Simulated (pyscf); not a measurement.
Structures and frequencies: ωB97X-D3(BJ)/def2-SVP in PySCF.

### Question
For HO–SiH₂–NH–GaH₂ + H₂ -> H₂N–SiH₂–OH + GaH₃, a four-centre exchange (singlet surface; Ga–N, H–H broken, H–N, Ga–H formed), PBE/def2-TZVP gives ΔE‡ = 0.69 eV and ΔE = +0.23 eV (zero: the separated reactants). In which direction and how far do B3LYP-D3(BJ)/def2-TZVP, PBE0-D3(BJ)/def2-TZVP, ωB97M-D3(BJ)/def2-TZVP move these?

### Answer
B3LYP-D3(BJ): ΔE‡ = 0.85 eV, ΔE = +0.26 eV; PBE0-D3(BJ): ΔE‡ = 0.76 eV, ΔE = +0.29 eV; ωB97M-D3(BJ): ΔE‡ = 0.91 eV, ΔE = +0.25 eV. PBE's barrier lies under all of them, by 0.07 to 0.22 eV. Its reaction energy lies under all of them, by at most 0.06 eV. On the product side the descent ends in an adduct with a Ga–N contact, which lies under both the separated species and the saddle at ωB97X-D3(BJ)/def2-TZVP. What is counted as broken (Ga–N) persists as a longer contact in the product adduct; parting that adduct is a step of its own. At the saddle there is also a short Ga–H contact that neither side keeps. HO–SiH₂–NH–GaH₂ is closed into a four-membered ring by a dative Ga–O contact, which also brings Ga and Si close together. This is the saddle that the search found; another between the same sides may lie lower. Elements up to Kr have no core potential and no relativistic terms here.
